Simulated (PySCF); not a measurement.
Compound: C₄H₉S (charge -1).
Geometry (PBE0-D3(BJ)/def2-SVP, Å), atoms numbered from 1 in this order:
```
atom  x, y, z in Å
C1     1.9100   -0.0881    0.3589
C2     0.6159   -0.1817   -0.4294
C3    -0.6219    0.1680    0.4093
C4    -1.8853   -0.0686   -0.4127
S5    -0.5645    1.8681    1.0480
H6     1.9598   -0.8689    1.1392
H7     1.9055    0.8952    0.8616
H8     2.8061   -0.1898   -0.2782
H9     0.5057   -1.1954   -0.8737
H10    0.6490    0.5399   -1.2667
H11   -0.6434   -0.5575    1.2546
H12   -1.9648   -1.1085   -0.7976
H13   -1.8990    0.6287   -1.2680
H14   -2.7746    0.1575    0.1955
```

The closed-shell ground state was solved at several levels (PySCF, density fitting, gas phase, non-relativistic). Where the HOMO energy is positive, the finite basis confines the outermost electrons. No diffuse functions stand in pcSseg-1 and pcSseg-2, which bears on an anion's orbital energies.

| level | basis functions | total energy (Eh) | HOMO (eV) | LUMO (eV) | gap (eV) |
| --- | --- | --- | --- | --- | --- |
| PBE0/def2-SVPD | 179 | -555.5135 | -0.14 | 4.31 | 4.45 |
| wB97X-D/pcSseg-2 | 313 | -556.0937 | -1.79 | 5.84 | 7.63 |

(1) What might PBE0/pcSseg-1 (137 basis functions) give for the same quantities?

(2) Over all these levels, which gives the widest orbital gap and which the narrowest?

## Answers

(1) Total energy -555.6894 Eh, HOMO 0.35 eV, LUMO 5.53 eV, gap 5.18 eV.

(2) wB97X-D/pcSseg-2 (range-separated hybrid) has the widest, 7.63 eV, and PBE0/def2-SVPD (global hybrid, 25 % exact exchange) the narrowest, 4.45 eV. Functional and basis both differ between the two, so the spread mixes both effects.

One conformer stands for the species.

wB97X-D is run here without its empirical dispersion term; that term would change no orbital, density or response property at a fixed geometry.

Wall-clock times with 14 atoms in the input: PBE0/pcSseg-1 NMR shielding, 11 s; wB97X-D/pcSseg-2 NMR shielding, 53 s; TDDFT PBE0/def2-SVPD, 68 s. They ran on one thread of Arm Neoverse V1. This isn't a like-for-like benchmark. The hosts were shared with other jobs.
